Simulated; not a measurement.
The gradient vanishes at this geometry of B2H6, here in pieces BH3 + BH3 (point group C2h).

```xyz
8

B      0.1356     0.0000    -1.3115
B     -0.1356     0.0000     1.3113
H      1.2047     0.0000    -1.8518
H     -0.4074     1.0445    -1.0759
H     -0.4074    -1.0445    -1.0759
H      0.4081     1.0444     1.0774
H     -1.2061     0.0000     1.8491
H      0.4081    -1.0444     1.0774
```
Charge 0, spin multiplicity 1.

Q: Minimum or saddle, according to PBE-D3(BJ)/def2-TZVP, restricted?

A: Saddle of order 3, 510i, 210i, 158i cm⁻¹. Harmonic wavenumbers (cm⁻¹): 510i, 210i, 158i, 107, 468, 561 (the lowest ones). The lowest imaginary mode moves mainly H4, H5, H6, H8. Stepping along it and relaxing lowers the energy by 211.0 kJ/mol: the atoms rearrange to a network that is three-dimensional, 9 bonds (2 B with 5 neighbours, 2 H with 2 neighbours), and the point group is then D2h (minimum). The finite-difference Hessian keeps the D3 coordination weights fixed.
